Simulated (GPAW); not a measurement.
# One shape, several levels: C3H4Cl (SMILES C=[C]CCl)

Aim: a comparison of 4 runs (U-revPBE/real-space grid, ULDA (PW92)/real-space grid, ULDA (PW92)/sz(dzp), U-revPBE/dzp) of C3H4Cl. Input form: an ASE script.

Program for the calculation: GPAW 26.7.0.

3 further runs of the same task are left out: 2 that didn't finish, 1 set aside as unsound or not needed.

## 1. The system as given

C3H4Cl has 8 atoms, charge 0, and is taken as a doublet. SMILES: `C=[C]CCl`. The coordinates come from a GFN2-xTB relaxation.

Bond lengths: C1–C2 1.286 Å, C2–C3 1.383 Å, C3–Cl4 1.970 Å, C1–H5 1.087 Å, C1–H6 1.081 Å, C3–H7 1.086 Å, C3–H8 1.086 Å. Angles: C1–C2–C3 160.4°, C2–C3–Cl4 111.2°, C2–C1–H5 123.0°, C2–C1–H6 122.5°, C2–C3–H7 114.8°, C2–C3–H8 114.7°, Cl4–C3–H7 100.9°, Cl4–C3–H8 100.8°, H5–C1–H6 114.5°, H7–C3–H8 112.6°.

## 2. Energy and one-electron properties at U-revPBE/real-space grid (scalar-relativistic datasets) (run 1)

Input file run.py:

```python
import numpy as np
from ase import Atoms
from ase.units import Debye
from gpaw import GPAW

# Geometry
system = Atoms(['C', 'C', 'C', 'Cl', 'H', 'H', 'H', 'H'],
    positions=[[ -0.476460,   1.431510,  -0.142960],
               [  0.089630,   0.354370,   0.272430],
               [  0.481580,  -0.970090,   0.335220],
               [ -0.251290,  -2.001620,  -1.174860],
               [ -1.086160,   1.471730,  -1.042090],
               [ -0.381290,   2.374600,   0.376930],
               [  0.077950,  -1.524730,   1.177200],
               [  1.546040,  -1.135780,   0.198130]])
system.center(vacuum=4.5)
system.set_initial_magnetic_moments([0.25, 0.25, 0.25, 0.25, 0.0, 0.0, 0.0, 0.0])

# Calculator
dft = GPAW(mode='fd',
           symmetry='off',
           occupations={'name': 'fermi-dirac', 'width': 0.01, 'fixmagmom': True},
           h=0.25,
           xc='revPBE',
           maxiter=100,
           txt='-')
system.calc = dft

energy = system.get_potential_energy()
print(f'Energy                  {energy:.5f} eV')
forces = system.get_forces()
print('Forces (eV/Ang)')
for symbol, f in zip(system.symbols, forces):
    print(f'{symbol:2} {f[0]:9.4f} {f[1]:9.4f} {f[2]:9.4f}')
dipole = system.get_dipole_moment() / Debye
print(f'Dipole = {np.linalg.norm(dipole):.3f} D')
print('Moments:', system.get_magnetic_moments().round(3))
```

Run with:

```
$ python run.py > run.log
```

Output:

```text
[...]
Number of symmetries: 1
[...]
  Number of IBZ points: 1
[...]
Spin-components: 2 (collinear spins)
Bands:           19
[...]
  Valence electrons: 23.0
[...]
  Grid points: [48 52 44]
  Charge: 0.0  # |e|
[...]
    cutoffs:
[...]
occupation numbers:
  Fixed magnetic moment: 1.000
[...]
xc functional:
  name: revPBE with 2 nearest neighbor stencil
[...]
|iter     |     time |      energy | eigst |  dens |  magmom |
[...]
|iter:   1| 00:00:02 |  -42.654662 | +1.04 |       |  +0.9982|
[...]
|iter:  16| 00:00:22 |  -39.467578c| -7.49c| -5.37c|  +1.0000|
Converged in 16 steps
[...]
Energy contributions relative to reference atoms: (reference = -15695.267454)
Energy contributions:
  Kinetic:          44.392734
  Coulomb:         -48.283918
  Zero:              1.503771
  External:          0.000000
  Xc:              -37.080165
  Entropy:          -0.000000
  Spinorbit:         0.000000
  ----------------------------
  Free energy:     -39.467578
  Extrapolated:    -39.467578
dipole moment: (0.136919, 0.354978, 0.341781)  # |e|*Ang
Total magnetic moment: (0.000000, 0.000000, 1.000000)
Local magnetic moments
|        x |        y |         z |
|----------|----------|-----------|
| 0.000000 | 0.000000 | -0.025353 |  # C    0
| 0.000000 | 0.000000 |  0.256019 |  # C    1
| 0.000000 | 0.000000 | -0.002169 |  # C    2
| 0.000000 | 0.000000 |  0.117661 |  # Cl   3
| 0.000000 | 0.000000 |  0.025811 |  # H    4
| 0.000000 | 0.000000 |  0.023449 |  # H    5
| 0.000000 | 0.000000 |  0.003265 |  # H    6
| 0.000000 | 0.000000 |  0.003141 |  # H    7
Fermi levels: -5.010, -5.778
[...]
Gap: 1.456 eV
Transition (v -> c):
[...]
Forces (eV/Ang)
C    -0.8195    2.3782   -0.9853
C    -0.2642    1.8161   -0.1982
C    -0.1860   -0.7687   -2.0034
Cl    0.0104    0.0183   -0.0044
H    -0.1229   -0.1489   -0.8331
H     0.0113    0.2156   -0.2397
H    -0.2491   -0.7341    0.5505
H     0.0919   -0.7779   -0.2442
Dipole = 2.457 D
Moments: [-0.025  0.256 -0.002  0.118  0.026  0.023  0.003  0.003]
```

It took 23 s on 1 thread of Arm Neoverse V1, shared host; peak memory 0.45 GiB.

## 3. The charge distribution at ULDA (PW92)/real-space grid (scalar-relativistic datasets) (run 2)

Input file run.xyz:

```xyz
8

C     -0.476460     1.431510    -0.142960
C      0.089630     0.354370     0.272430
C      0.481580    -0.970090     0.335220
Cl    -0.251290    -2.001620    -1.174860
H     -1.086160     1.471730    -1.042090
H     -0.381290     2.374600     0.376930
H      0.077950    -1.524730     1.177200
H      1.546040    -1.135780     0.198130
```

Input file sp.py:

```python
import numpy as np
from ase.io import read
from ase.units import Debye
from gpaw import GPAW

molecule = read("run.xyz")
molecule.center(vacuum=4.5)
molecule.set_initial_magnetic_moments([0.25, 0.25, 0.25, 0.25, 0.0, 0.0, 0.0, 0.0])

calc = GPAW(mode="fd",
            h=0.2,
            xc="LDA",
            occupations={"name": "fermi-dirac", "width": 0.02, "fixmagmom": True},
            maxiter=100,
            symmetry="off",
            txt="-")
molecule.calc = calc

energy = molecule.get_potential_energy()
print(f"Energy: {energy:.5f} eV")
forces = molecule.get_forces()
print("Forces (eV/Ang)")
for symbol, f in zip(molecule.symbols, forces):
    print(f'{symbol:2} {f[0]:9.4f} {f[1]:9.4f} {f[2]:9.4f}')
dipole = molecule.get_dipole_moment() / Debye
print(f"Dipole = {np.linalg.norm(dipole):.3f} D")
```

Run with:

```
$ OMP_NUM_THREADS=1 python sp.py
```

Output:

```text
[...]
Number of symmetries: 1
[...]
  Number of IBZ points: 1
[...]
Spin-components: 2 (collinear spins)
Bands:           19
[...]
  Valence electrons: 23.0
[...]
  Grid points: [60 68 56]
  Charge: 0.0  # |e|
[...]
    cutoffs:
[...]
occupation numbers:
  Fixed magnetic moment: 1.000
[...]
xc functional:
  name: None
[...]
|iter     |     time |      energy | eigst |  dens |  magmom |
[...]
|iter:   1| 00:00:04 |  -47.822419 | +1.18 |       |  +0.9986|
[...]
|iter:  15| 00:00:36 |  -43.558220c| -7.47c| -5.32c|  +1.0000|
Converged in 15 steps
[...]
Energy contributions relative to reference atoms: (reference = -15624.053080)
Energy contributions:
  Kinetic:          45.481828
  Coulomb:         -48.686531
  Zero:              0.557172
  External:          0.000000
  Xc:              -40.910689
  Entropy:          -0.000000
  Spinorbit:         0.000000
  ----------------------------
  Free energy:     -43.558220
  Extrapolated:    -43.558220
dipole moment: (0.128360, 0.364172, 0.338715)  # |e|*Ang
Total magnetic moment: (0.000000, 0.000000, 1.000000)
Local magnetic moments
|        x |        y |         z |
|----------|----------|-----------|
| 0.000000 | 0.000000 | -0.016279 |  # C    0
| 0.000000 | 0.000000 |  0.234497 |  # C    1
| 0.000000 | 0.000000 |  0.006636 |  # C    2
| 0.000000 | 0.000000 |  0.120602 |  # Cl   3
| 0.000000 | 0.000000 |  0.026353 |  # H    4
| 0.000000 | 0.000000 |  0.021612 |  # H    5
| 0.000000 | 0.000000 |  0.002609 |  # H    6
| 0.000000 | 0.000000 |  0.002594 |  # H    7
Fermi levels: -4.912, -6.081
[...]
Gap: 0.979 eV
Transition (v -> c):
[...]
Forces (eV/Ang)
C     0.0939   -0.0992    0.0822
C     0.0349   -0.1653    0.0071
C    -0.3492   -0.0957   -0.6271
Cl    0.1492    0.3077    0.3583
H    -0.2528   -0.1522   -0.4604
H     0.0852    0.5043    0.3215
H    -0.0962   -0.1814    0.3058
H     0.3601   -0.0786   -0.0021
Dipole = 2.467 D
```

Wall time 37 s (1 thread of Arm Neoverse V1, shared host); peak memory 0.81 GiB.

Run 3 isn't shown in full; the table further down has it.

## 4. The charge distribution at U-revPBE/dzp (scalar-relativistic datasets) (run 4)

Input file sp.py:

```python
import numpy as np
from ase import Atoms
from ase.units import Debye
from gpaw import GPAW

mol = Atoms(["C", "C", "C", "Cl", "H", "H", "H", "H"],
    positions=[[ -0.476460,   1.431510,  -0.142960],
               [  0.089630,   0.354370,   0.272430],
               [  0.481580,  -0.970090,   0.335220],
               [ -0.251290,  -2.001620,  -1.174860],
               [ -1.086160,   1.471730,  -1.042090],
               [ -0.381290,   2.374600,   0.376930],
               [  0.077950,  -1.524730,   1.177200],
               [  1.546040,  -1.135780,   0.198130]])
mol.center(vacuum=4.5)
mol.set_initial_magnetic_moments([0.25, 0.25, 0.25, 0.25, 0.0, 0.0, 0.0, 0.0])

calc = GPAW(mode="lcao",
            basis="dzp",
            h=0.22,
            xc="revPBE",
            occupations={"name": "fermi-dirac", "width": 0.01, "fixmagmom": True},
            maxiter=100,
            symmetry="off",
            txt="-")
mol.calc = calc

energy = mol.get_potential_energy()
print(f"Energy: {energy:.5f} eV")
forces = mol.get_forces()
print("Forces (eV/Ang)")
for symbol, f in zip(mol.symbols, forces):
    print(f'{symbol:2} {f[0]:9.4f} {f[1]:9.4f} {f[2]:9.4f}')
dipole = mol.get_dipole_moment() / Debye
print(f"Dipole: {np.linalg.norm(dipole):.3f} D")
print("Moments:", mol.get_magnetic_moments().round(3))
```

Run with:

```
$ python3 sp.py
```

Output:

```text
[...]
Number of symmetries: 1
[...]
  Number of IBZ points: 1
[...]
basis functions: 72
Spin-components: 2 (collinear spins)
Bands:           19
[...]
  Valence electrons: 23.0
[...]
  Grid points: [52 60 52]
  Charge: 0.0  # |e|
[...]
    cutoffs:
[...]
occupation numbers:
  Fixed magnetic moment: 1.000
[...]
xc functional:
  name: revPBE with 2 nearest neighbor stencil
[...]
|iter     |     time |      energy | eigst |  dens |  magmom |
[...]
|iter:   1| 00:00:03 |  -38.978053 |      c|       |  +0.9980|
[...]
|iter:  12| 00:00:12 |  -37.741679c|      c| -4.32c|  +1.0000|
Converged in 12 steps
[...]
Energy contributions relative to reference atoms: (reference = -15695.267454)
Energy contributions:
  Kinetic:          42.342216
  Coulomb:         -43.572287
  Zero:              0.713933
  External:          0.000000
  Xc:              -37.225540
  Entropy:          -0.000000
  Spinorbit:         0.000000
  ----------------------------
  Free energy:     -37.741679
  Extrapolated:    -37.741679
dipole moment: (0.121808, 0.282849, 0.296268)  # |e|*Ang
Total magnetic moment: (0.000000, 0.000000, 0.999992)
Local magnetic moments
|        x |        y |         z |
|----------|----------|-----------|
| 0.000000 | 0.000000 | -0.029711 |  # C    0
| 0.000000 | 0.000000 |  0.258628 |  # C    1
| 0.000000 | 0.000000 | -0.006157 |  # C    2
| 0.000000 | 0.000000 |  0.119352 |  # Cl   3
| 0.000000 | 0.000000 |  0.026700 |  # H    4
| 0.000000 | 0.000000 |  0.021006 |  # H    5
| 0.000000 | 0.000000 |  0.003133 |  # H    6
| 0.000000 | 0.000000 |  0.003137 |  # H    7
Fermi levels: -4.461, -6.023
[...]
Gap: 1.474 eV
Transition (v -> c):
[...]
Forces (eV/Ang)
C    -0.6249    1.0907   -0.4851
C     0.5467   -0.1211    0.7432
C    -0.2096   -1.2970   -0.8567
Cl    0.0628    0.0552    0.1485
H    -0.5302   -0.0961   -0.8859
H     0.1395    0.9576    0.6272
H    -0.3063   -0.5105    0.7045
H     0.8972   -0.1458   -0.0363
Dipole: 2.053 D
Moments: [-0.03   0.259 -0.006  0.119  0.027  0.021  0.003  0.003]
```

Run time: 14 s. Hardware: 1 thread of Arm Neoverse V1, shared host; peak memory 0.61 GiB.

## 5. The series

```
run                                                       level  grid spacing  width  energy (Eh)  dipole moment (D)  HOMO energy (eV)  LUMO energy (eV)  wall time
  1     U-revPBE/real-space grid (scalar-relativistic datasets)          0.25   0.01  -578.240847               2.46             -5.45             -3.99       23 s
  2  ULDA (PW92)/real-space grid (scalar-relativistic datasets)           0.2   0.02  -575.774095               2.47             -5.44             -4.46       37 s
  3          ULDA (PW92)/sz(dzp) (scalar-relativistic datasets)          0.25   0.01  -575.392302               0.76             -6.53             -5.44      5.4 s
  4                 U-revPBE/dzp (scalar-relativistic datasets)          0.22   0.01  -578.177421               2.05             -5.08             -3.61       14 s
```

## 6. Outcome

| quantity | value |
| --- | --- |
| run 4, U-revPBE/dzp: energy as printed (from the program's reference atoms) | -37.7417 eV |
| run 4, U-revPBE/dzp: dipole moment | 2.05 D |
| run 4, U-revPBE/dzp: HOMO energy (highest over α and β) | -5.08 eV |
| run 4, U-revPBE/dzp: LUMO energy (lowest over α and β) | -3.61 eV |

The dipole moment (its size) runs from 0.76 D (ULDA (PW92)/sz(dzp)) to 2.47 D (ULDA (PW92)/real-space grid). Totals of different functionals can't be ranked against each other. All runs together took 79 s, the longest 37 s.
